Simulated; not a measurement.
Input for the program: R-CCSD(T)/aug-cc-pV(D+d)Z on CH4 (SMILES C) with ghost functions, monomers drawn apart or pushed together. Files ending in .json are basis or fitting sets from the Basis Set Exchange.

Input:
```yaml
crystal:
  periodic: [false, false, false]
  atoms:
    - {symbol: C, position_ang: [-0.08744108, 0.01240354, 0.32097134]}
    - {symbol: H, position_ang: [-0.33357381, -0.40106950, -0.65602036]}
    - {symbol: H, position_ang: [0.57247743, -0.67456127, 0.84870774]}
    - {symbol: H, position_ang: [0.41208120, 0.97190498, 0.19233665]}
    - {symbol: H, position_ang: [-1.00193496, 0.15110197, 0.89594749]}
basis:
  gaussian:
    orbitals: aug-cc-pV_D+d_Z.json
    ghost_atoms:
      - {symbol: C, position_ang: [0.57043179, 1.14073030, 3.58429388]}
      - {symbol: Si, position_ang: [-0.23272056, -0.53932859, 3.80743260]}
      - {symbol: H, position_ang: [0.65760490, 1.39176593, 2.52639689]}
      - {symbol: H, position_ang: [1.57126274, 1.15315708, 4.01975089]}
      - {symbol: H, position_ang: [-0.01892170, 1.92015976, 4.07071381]}
      - {symbol: H, position_ang: [-1.59390343, -0.55322345, 3.21887649]}
      - {symbol: H, position_ang: [-0.34666478, -0.87412861, 5.24839831]}
      - {symbol: H, position_ang: [0.57034005, -1.59720359, 3.14749839]}
magnetization: {spin_polarized: false}
correlation: {method: ccsd_t, electrons: outside_noble_gas}
scf: {lower_state_search: off}
```

Program output:

```
WARN dft: RAYON_NUM_THREADS=2 ignored (pool sized by the plan → 2); use --threads N
Functional definition: HF
these checks for a lower state are left out or cut short: stability, starts, cluster_reference, orbital_swaps, neighbouring_geometries, increment
integrals: 0.50 GiB planned
1372 factors; integrals over basis functions are off by at most 1.7e-3 eV
mean field: 0.37 GiB planned
mean field evaluation 1: about -1092.4886 eV, gradient 2.4e1 eV
mean field evaluation 2: about -1092.4886 eV, gradient 2.4e1 eV
mean field evaluation 4: about -1093.8860 eV, gradient 1.5e0 eV
mean field evaluation 8: about -1093.8976 eV, gradient 1.9e-4 eV
mean field -1093.89763647 eV, -40.1999966700 hartree, gradient 9.0e-7 eV, S^2 0.000000; 0 other end points of the search recorded, 0 dependent functions left out
1 core orbitals not correlated
reference -1093.89763647 eV, -40.1999966700 hartree; 4, 4 occupied and 163, 163 virtual orbitals, 1372 factors
second order -4.58469919 eV of doubles, -0.00000000 eV of singles
coupled cluster: 1.51 GiB planned
cycle   1  -5.05748200 eV  change   -4.7e-1 eV  update   4.2e-2
cycle   2  -5.20694517 eV  change   -1.5e-1 eV  update   1.3e-2
cycle   3  -5.21791226 eV  change   -1.1e-2 eV  update   3.0e-3
cycle   4  -5.21818380 eV  change   -2.7e-4 eV  update   8.1e-4
cycle   5  -5.21816770 eV  change    1.6e-5 eV  update   2.1e-4
cycle   6  -5.21820064 eV  change   -3.3e-5 eV  update   6.2e-5
cycle   7  -5.21821767 eV  change   -1.7e-5 eV  update   1.6e-5
cycle   8  -5.21822304 eV  change   -5.4e-6 eV  update   4.3e-6
perturbative correction -0.12366568 eV, -0.0045446298 hartree
Total energy: -1099.23952519 eV, -40.3963074594 hartree
Checks for a lower state left out: stability, starts, cluster_reference, orbital_swaps, neighbouring_geometries, increment
```

Self-consistency was reached.

Cost: roughly 16 core-seconds.
